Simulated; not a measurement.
# C2H4OS, SMILES O=CCS: vertical energies of changing the electron count

Computed with the program's Python interface.

The script, `ip.py`:
```python
"""Vertical ionisation energy of C2H4OS."""

import dft as az

BASIS = "def2-TZVPP"
FUNCTIONAL = "pbe0"


def energy_of(molecule, charge=0, unpaired=0):
    calc = molecule.calculation().basis(gaussian=BASIS).functional(FUNCTIONAL)
    if charge:
        calc = calc.charge(charge)
    if unpaired:
        calc = calc.spin("collinear", total=unpaired)
    return calc.run().report["free_energy_ev"]

system = (
    az.Crystal.molecule()
    .atom("O", [-1.4011, 0.2552, -0.9582])
    .atom("C", [-0.4097, 0.755, -0.5138])
    .atom("C", [0.5521, 0.001, 0.3219])
    .atom("S", [-0.0501, -1.5023, 1.0256])
    .atom("H", [-0.0991, 1.7816, -0.781])
    .atom("H", [1.4505, -0.2295, -0.2868])
    .atom("H", [0.937, 0.6478, 1.1594])
    .atom("H", [-0.8874, -1.7659, -0.023])
)

# total-energy differences at one geometry
parent = energy_of(system, 0, 0)
cation = energy_of(system, 1, 1)
print(f"E(N)   = {parent:.5f} eV")
print(f"E(N-1) = {cation:.5f} eV  (1 unpaired)")
print(f"vertical ionisation energy {cation - parent:.3f} eV")
```

```console
$ python ip.py
E(N)   = -15014.54400 eV
E(N-1) = -15005.20585 eV  (1 unpaired)
vertical ionisation energy 9.338 eV
```

At this unrelaxed geometry removing an electron costs 9.34 eV.

Reading the output:
- Total energies depend on the basis set; only differences at equal settings carry meaning.
- The geometry is a force-field or estimated start, not a minimum of this method, and the basis set is short of its limit. All parts are taken at fixed geometry, without zero-point energy. At an unrelaxed start these energies can be a whole eV from those at the minimum, and a small affinity can change sign.
- Wall time of the script: 15 s on 1 thread of Arm Neoverse V2 (shared host), peak memory 0.51 GiB.
